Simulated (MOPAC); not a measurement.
# PM6-ORG run of CH3NO (SMILES CN=O)

Aim: the adiabatic ionisation energy of CH3NO at PM6-ORG, from 2 runs. 

Program for the calculation: MOPAC 23.2.5.

12 further runs of the same task are left out: 1 that didn't finish, 11 set aside as unsound or not needed.

### Step 1. Starting point

CH3NO has 6 atoms, charge 0, and is taken as a singlet. As SMILES, `CN=O`. All atoms were displaced at random from a relaxed shape. The run starts from this shape.

Bond lengths: C1–N2 1.448 Å, N2–O3 1.195 Å, C1–H4 1.112 Å, C1–H5 1.098 Å, C1–H6 1.076 Å. Angles: C1–N2–O3 116.7°, N2–C1–H4 105.1°, N2–C1–H5 107.5°, N2–C1–H6 115.1°, H4–C1–H5 104.6°, H4–C1–H6 112.0°, H5–C1–H6 111.8°.

### Step 2. A geometry optimisation at PM6-ORG

run.mop

```
PM6-ORG CYCLES=300 MULLIK CHARGE=0 DISP GNORM=0.02 PRECISE AUX(PRECISION=6) THREADS=1
CH3NO charge 0

C     -0.147686 1     0.301647 1    -0.244280 1
N     -0.074097 1    -0.917199 1     0.533233 1
O      0.958530 1    -1.135651 1     1.092887 1
H     -0.439115 1    -0.024540 1    -1.266601 1
H     -1.010875 1     0.874944 1     0.119648 1
H      0.750642 1     0.894142 1    -0.250534 1
```

Run with:

```
mopac run.mop
```

run.out:

```text
MOPAC v23.2.5
PM6-ORG CALCULATION RESULTS
[...]
 *  GNORM      - EXIT WHEN GRADIENT NORM DROPS BELOW 0.020
[...]
           Empirical Formula: C H3 N O  =     6 atoms
      MOLECULAR POINT GROUP   :   Cs
[...]
 CYCLE:     1 TIME:   0.008 TIME LEFT:  2.00D  GRAD.:    41.548 HEAT:  8.770392
[...]
 CYCLE:    18 TIME:   0.000 TIME LEFT:  2.00D  GRAD.:     0.016 HEAT:  7.558912
[...]
     SCF FIELD WAS ACHIEVED
[...]
                              SUM =          7.55891 KCAL/MOL = FINAL HEAT OF FORMATION
          TOTAL ENERGY            =       -636.13213 EV
          ELECTRONIC ENERGY       =      -1510.53258 EV
          CORE-CORE REPULSION     =        874.40045 EV
          COSMO AREA              =         77.13 SQUARE ANGSTROMS
          COSMO VOLUME            =         58.39 CUBIC ANGSTROMS
          GRADIENT NORM           =          0.01608          =       0.00657 PER ATOM
          IONIZATION POTENTIAL    =          9.748843 EV
          HOMO LUMO ENERGIES (EV) =         -9.749 -0.528
          NO. OF FILLED LEVELS    =          9
          MOLECULAR WEIGHT        =         45.0408         POINT GROUP:  Cs
[...]
                             CARTESIAN COORDINATES
   1    C       -0.158807088     0.289045727    -0.249939486
   2    N       -0.080617197    -0.939464070     0.546160297
   3    O        0.964609219    -1.132314147     1.096627302
   4    H       -0.413592110     0.023244114    -1.293313624
   5    H       -0.993002312     0.908796665     0.129841434
   6    H        0.745722728     0.925712060    -0.277571101
           Empirical Formula: C H3 N O  =     6 atoms
      MOLECULAR POINT GROUP   :   Cs
[...]
              NET ATOMIC CHARGES AND DIPOLE CONTRIBUTIONS
  ATOM NO.   TYPE          CHARGE      No. of ELECS.   s-Pop       p-Pop
    1          C          -0.136733        4.1367     1.01572     3.12101
    2          N           0.188343        4.8117     1.84690     2.96476
    3          O          -0.281848        6.2818     1.95957     4.32228
    4          H           0.080317        0.9197     0.91968
    5          H           0.080364        0.9196     0.91964
    6          H           0.069557        0.9304     0.93044
 DIPOLE           X         Y         Z       TOTAL
 POINT-CHG.    -1.568     1.162    -1.368     2.384
 HYBRID         0.642     0.601    -0.109     0.886
 SUM           -0.926     1.763    -1.477     2.479
[...]
 * JOB ENDED NORMALLY *
[...]
```

Run time: 0.1 s. Hardware: 1 thread of Arm Neoverse N1, shared host.

Steps, from the record of the run:

```tsv
step	energy from the first frame kept (eV)	largest force (eV/Å)
0	0.0000	1.0369
1	-0.0331	1.0027
2	-0.0348	0.8150
3	-0.0400	1.2492
4	-0.0465	0.4544
5	-0.0502	0.2464
6	-0.0513	0.1789
7	-0.0516	0.1875
8	-0.0523	0.0438
9	-0.0525	0.0229
10	-0.0525	0.0181
11	-0.0525	0.0091
12	-0.0525	0.0037
13	-0.0525	0.0023
14	-0.0525	0.0013
15	-0.0525	0.0009
16	-0.0525	0.0005
17	-0.0525	0.0004
```

After the run. Bond lengths: C1–N2 1.466 Å, N2–O3 1.197 Å, C1–H4 1.106 Å, C1–H5 1.106 Å, C1–H6 1.106 Å. Angles: C1–N2–O3 115.6°, N2–C1–H4 108.8°, N2–C1–H5 108.9°, N2–C1–H6 116.9°, H4–C1–H5 106.5°, H4–C1–H6 107.6°, H5–C1–H6 107.6°.

### Step 3. The doublet cation: a geometry optimisation at PM6-ORG

run.mop

```
DOUBLET DISP GNORM=0.05 UHF CHARGE=1 CYCLES=300 PM6-ORG AUX(PRECISION=6) THREADS=1
optimise of CH3NO

C     -0.158807 +1     0.289046 +1    -0.249939 +1
N     -0.080617 +1    -0.939464 +1     0.546160 +1
O      0.964609 +1    -1.132314 +1     1.096627 +1
H     -0.413592 +1     0.023244 +1    -1.293314 +1
H     -0.993002 +1     0.908797 +1     0.129841 +1
H      0.745723 +1     0.925712 +1    -0.277571 +1
```

Run with:

```
mopac run.mop
```

run.out:

```text
MOPAC v23.2.5
PM6-ORG CALCULATION RESULTS
[...]
 *  GNORM      - EXIT WHEN GRADIENT NORM DROPS BELOW 0.050
[...]
           Empirical Formula: C H3 N O  =     6 atoms
      MOLECULAR POINT GROUP   :   Cs
[...]
 CYCLE:     1 TIME:   0.008 TIME LEFT:  2.00D  GRAD.:   158.124 HEAT:  226.6492
[...]
 CYCLE:    21 TIME:   0.000 TIME LEFT:  2.00D  GRAD.:     0.047 HEAT:  213.9972
[...]
     SCF FIELD WAS ACHIEVED
[...]
                              SUM =        213.99719 KCAL/MOL = FINAL HEAT OF FORMATION
          TOTAL ENERGY            =       -627.17598 EV
          ELECTRONIC ENERGY       =      -1499.25378 EV
          CORE-CORE REPULSION     =        872.07780 EV
          COSMO AREA              =         77.03 SQUARE ANGSTROMS
          COSMO VOLUME            =         57.58 CUBIC ANGSTROMS
          GRADIENT NORM           =          0.04670          =       0.01907 PER ATOM
          IONIZATION POTENTIAL    =         17.330159 EV
          ALPHA SOMO LUMO (EV)    =        -17.330 -8.050
          BETA  SOMO LUMO (EV)    =        -20.393 -7.820
          NO. OF ALPHA ELECTRONS  =          9
          NO. OF BETA  ELECTRONS  =          8
          MOLECULAR WEIGHT        =         45.0408         POINT GROUP:  Cs
[...]
                             CARTESIAN COORDINATES
   1    C       -0.191300924     0.312978166    -0.278889469
   2    N        0.084203751    -0.806752237     0.530376493
   3    O        0.902471140    -1.281653984     1.165899757
   4    H       -0.500724701    -0.027479904    -1.306945025
   5    H       -1.080580879     0.869371588     0.131379021
   6    H        0.665748891     1.033518246    -0.382697793
           Empirical Formula: C H3 N O  =     6 atoms
      MOLECULAR POINT GROUP   :   Cs
[...]
              NET ATOMIC CHARGES AND DIPOLE CONTRIBUTIONS
  ATOM NO.   TYPE          CHARGE      No. of ELECS.   s-Pop       p-Pop
    1          C          -0.098086        4.0981     1.01367     3.08442
    2          N           0.517033        4.4830     1.68271     2.80026
    3          O           0.096322        5.9037     1.94764     3.95604
    4          H           0.166687        0.8333     0.83331
    5          H           0.166830        0.8332     0.83317
    6          H           0.151214        0.8488     0.84879
 DIPOLE           X         Y         Z       TOTAL
 POINT-CHG.    -1.389     1.471    -1.488     2.511
 HYBRID         0.404    -0.047     0.198     0.452
 SUM           -0.985     1.423    -1.290     2.159
[...]
                    (S**2)  =    0.756152
[...]
 * JOB ENDED NORMALLY *
[...]
```

It took 0.1 s on 1 thread of Arm Neoverse N1, shared host.

The path in brief:

```tsv
step	energy from the first frame kept (eV)	largest force (eV/Å)
0	0.0000	5.2985
1	-0.1713	2.5907
2	-0.3277	1.4657
3	-0.4336	1.2739
4	-0.4728	0.8386
5	-0.4962	1.1134
6	-0.5320	0.4628
7	-0.5433	0.2111
8	-0.5473	0.1524
9	-0.5481	0.0635
10	-0.5484	0.0667
11	-0.5485	0.0200
12	-0.5486	0.0216
13	-0.5486	0.0102
14	-0.5486	0.0051
15	-0.5486	0.0032
16	-0.5486	0.0023
17	-0.5486	0.0016
18	-0.5486	0.0014
19	-0.5486	0.0012
20	-0.5486	0.0013
```

After the run. Bond lengths: C1–N2 1.409 Å, N2–O3 1.140 Å, C1–H4 1.126 Å, C1–H5 1.126 Å, C1–H6 1.124 Å. Angles: C1–N2–O3 142.4°, N2–C1–H4 109.7°, N2–C1–H5 109.7°, N2–C1–H6 114.4°, H4–C1–H5 105.4°, H4–C1–H6 108.6°, H5–C1–H6 108.6°.

### Step 4. Summary of results

At PM6-ORG:

```
                                                               quantity           value
                                run 1, PM6-ORG: total energy at the end    -23.37742 Eh
                                          run 1, PM6-ORG: dipole moment          2.48 D
                                            run 1, PM6-ORG: HOMO energy        -9.75 eV
                                            run 1, PM6-ORG: LUMO energy        -0.53 eV
                                          run 1, PM6-ORG: HOMO–LUMO gap         9.22 eV
                                      run 1, PM6-ORG: dispersion energy   -28.24 kJ/mol
                                      run 1, PM6-ORG: heat of formation    7.6 kcal/mol
                                doublet cation: total energy at the end    -23.04829 Eh
                             doublet cation: HOMO energy (over α and β)       -17.33 eV
                             doublet cation: LUMO energy (over α and β)        -8.05 eV
                                      doublet cation: dispersion energy   -25.74 kJ/mol
                                      doublet cation: heat of formation  214.0 kcal/mol
                                                   doublet cation: ⟨S²⟩           0.756
adiabatic ionisation energy (to the doublet cation, no zero-point term)        8.952 eV
```

In words: The adiabatic ionisation energy (to the doublet cation, no zero-point term) is 8.95 eV (206 kcal/mol). The optimisation (run 1, PM6-ORG) took 17 steps and changed the energy by -0.053 eV. The optimisation (doublet cation) took 20 steps and changed the energy by -0.549 eV.
